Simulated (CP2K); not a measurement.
# C2H5FS (SMILES CC(F)S): GFN2-xTB

What is the energy difference between two shapes of C2H5FS at GFN2-xTB? 

Program for the calculation: CP2K 2026.2.

5 further runs of the same task are left out: 2 that didn't finish, 3 set aside as unsound or not needed.

### Step 1. The molecule

The species is C2H5FS (9 atoms), meant as a singlet with charge 0. As SMILES, `CC(F)S`. The coordinates come from a GFN2-xTB relaxation. This is one conformer, not always the lowest.

Bond lengths: C1–C2 1.514 Å, C2–F3 1.371 Å, C2–S4 1.829 Å, C1–H5 1.086 Å, C1–H6 1.088 Å, C1–H7 1.088 Å, C2–H8 1.095 Å, S4–H9 1.331 Å. Some angles: C1–C2–F3 109.9°, C1–C2–S4 112.5°, F3–C2–S4 109.5°, C1–C2–H8 112.5°, F3–C2–H8 106.9°, S4–C2–H8 105.3°, C2–C1–H5 109.6°, C2–C1–H6 110.2°, C2–C1–H7 109.6°, C2–S4–H9 95.6°.

### Step 2. The energy at GFN2-xTB

job.inp

```
&FORCE_EVAL
  METHOD QS
  &DFT
    CHARGE 0
    MULTIPLICITY 1
    &QS
      METHOD XTB
      EPS_DEFAULT 1.0E-10
      &XTB
        GFN_TYPE TBLITE
        &TBLITE
          METHOD GFN2
        &END TBLITE
        CHECK_ATOMIC_CHARGES F
      &END XTB
    &END QS
    &POISSON
      PERIODIC NONE
      POISSON_SOLVER ANALYTIC
    &END POISSON
    &SCF
      SCF_GUESS ATOMIC
      EPS_SCF 1.0E-07
      MAX_SCF 150
      ADDED_MOS 2
      &DIAGONALIZATION
        ALGORITHM STANDARD
      &END DIAGONALIZATION
      &MIXING
        METHOD DIRECT_P_MIXING
        ALPHA 0.4
      &END MIXING
    &END SCF
    &PRINT
      &MOMENTS
        PERIODIC F
        REFERENCE COM
        MAX_MOMENT 1
      &END MOMENTS
      &MO ON
        ENERGIES T
        OCCUPATION_NUMBERS T
        NDIGITS 6
        &EACH
          QS_SCF 0
        &END EACH
        ADD_LAST NUMERIC
      &END MO
      &HIRSHFELD OFF
      &END HIRSHFELD
    &END PRINT
  &END DFT
  &SUBSYS
    &CELL
      ABC [angstrom] 10.6 11 11.1
      PERIODIC NONE
    &END CELL
    &COORD
      SCALED T
      C    0.50942123   0.55818136   0.41651216
      C    0.51832972   0.44444227   0.49282477
      F    0.62248160   0.45059864   0.56574279
      S    0.37751840   0.42031045   0.58500315
      H    0.42667783   0.55301500   0.35904820
      H    0.50242406   0.63815591   0.47384279
      H    0.59348255   0.56640227   0.36083198
      H    0.52797594   0.36184409   0.43849414
      H    0.38298443   0.52722136   0.64095180
    &END COORD
  &END SUBSYS
&END FORCE_EVAL
&GLOBAL
  PROJECT_NAME job
  RUN_TYPE ENERGY
  PRINT_LEVEL MEDIUM
&END GLOBAL
```

On the command line:

```bash
OMP_NUM_THREADS=1 cp2k.psmp job.inp > job.out
```

The log of the run:

```text
CP2K| version string:                                       CP2K version 2026.2
[...]
 GLOBAL| Method name                                                        CP2K
[...]
 GLOBAL| Run type                                                         ENERGY
[...]
                             - Atoms:                                          9
[...]
                             - Spherical basis functions:                     26
[...]
 Number of electrons:                                                         26
[...]
  *** SCF run converged in    13 steps ***
[...]
  Fermi energy:                                                -0.25472640414362
[...]
 TB_DIPOLE| Moment [Debye]         -0.62550285       1.48884520      -1.51353019
 TB_DIPOLE| Derivative [a.u.]       0.00000000       0.00000000       0.00000000
[...]
 ENERGY| Total FORCE_EVAL ( QS ) energy [hartree]            -14.802436867753311
[...]
```

Run time: 0.28 s. Hardware: 1 thread of Arm Neoverse V1, shared host.

### Step 3. The distorted shape, same level

calc.inp

```
&GLOBAL
  PROJECT_NAME calc
  RUN_TYPE ENERGY
  PRINT_LEVEL MEDIUM
&END GLOBAL

&FORCE_EVAL
  METHOD QS
  &DFT
    CHARGE 0
    MULTIPLICITY 1
    &QS
      METHOD XTB
      EPS_DEFAULT 1.0E-10
      &XTB
        GFN_TYPE TBLITE
        &TBLITE
          METHOD GFN2
        &END TBLITE
        CHECK_ATOMIC_CHARGES F
      &END XTB
    &END QS
    &POISSON
      PERIODIC NONE
      POISSON_SOLVER ANALYTIC
    &END POISSON
    &SCF
      SCF_GUESS ATOMIC
      EPS_SCF 1.0E-07
      MAX_SCF 150
      ADDED_MOS 2
      &DIAGONALIZATION
        ALGORITHM STANDARD
      &END DIAGONALIZATION
      &MIXING
        METHOD DIRECT_P_MIXING
        ALPHA 0.4
      &END MIXING
    &END SCF
    &PRINT
      &MOMENTS
        PERIODIC F
        REFERENCE COM
        MAX_MOMENT 1
      &END MOMENTS
      &MO ON
        ENERGIES T
        OCCUPATION_NUMBERS T
        NDIGITS 6
        &EACH
          QS_SCF 0
        &END EACH
        ADD_LAST NUMERIC
      &END MO
      &HIRSHFELD OFF
      &END HIRSHFELD
    &END PRINT
  &END DFT
  &SUBSYS
    &CELL
      ABC [angstrom] 10.7 11.2 11.1
      PERIODIC NONE
    &END CELL
    &COORD
      SCALED T
      C    0.50929168   0.55346460   0.39214784
      C    0.50126720   0.44834076   0.49571423
      F    0.62729925   0.44023022   0.57199369
      S    0.37270075   0.40794906   0.59357604
      H    0.42251776   0.55362638   0.35891703
      H    0.50959897   0.64182058   0.47333766
      H    0.59897252   0.54910022   0.36108838
      H    0.52687308   0.35817942   0.44443982
      H    0.39469822   0.51381013   0.64108297
    &END COORD
  &END SUBSYS
&END FORCE_EVAL
```

On the command line:

```bash
OMP_NUM_THREADS=1 cp2k.psmp -i calc.inp -o calc.out
```

The log of the run:

```text
CP2K| version string:                                       CP2K version 2026.2
[...]
 GLOBAL| Method name                                                        CP2K
[...]
 GLOBAL| Run type                                                         ENERGY
[...]
                             - Atoms:                                          9
[...]
                             - Spherical basis functions:                     26
[...]
 Number of electrons:                                                         26
[...]
  *** SCF run converged in    15 steps ***
[...]
  Fermi energy:                                                -0.28661361478723
[...]
 TB_DIPOLE| Moment [Debye]         -1.58889572       1.78523103      -1.97354142
 TB_DIPOLE| Derivative [a.u.]       0.00000000       0.00000000       0.00000000
[...]
 ENERGY| Total FORCE_EVAL ( QS ) energy [hartree]            -14.714284127122104
[...]
```

Wall time 0.28 s (1 thread of Arm Neoverse V1, shared host).

### Step 4. Results

At GFN2-xTB:

| quantity | value |
| --- | --- |
| first shape: total energy | -14.80244 Eh |
| first shape: dipole moment (from atomic charges alone) | 2.21 D |
| first shape: HOMO energy | -10.64 eV |
| first shape: LUMO energy | -6.04 eV |
| first shape: HOMO–LUMO gap | 4.60 eV |
| distorted shape: total energy | -14.71428 Eh |
| distorted shape: dipole moment (from atomic charges alone) | 3.10 D |
| distorted shape: HOMO energy | -10.92 eV |
| distorted shape: LUMO energy | -6.90 eV |
| distorted shape: HOMO–LUMO gap | 4.02 eV |
| energy change with the atoms displaced | 2.399 eV |

In words: With the atoms displaced the energy rises by 2.40 eV (231 kJ/mol). The dipole (first shape) comes from point charges on the atoms alone, without atomic dipoles, so it is partial. The dipole (distorted shape) comes from point charges on the atoms alone, without atomic dipoles, so it is partial.
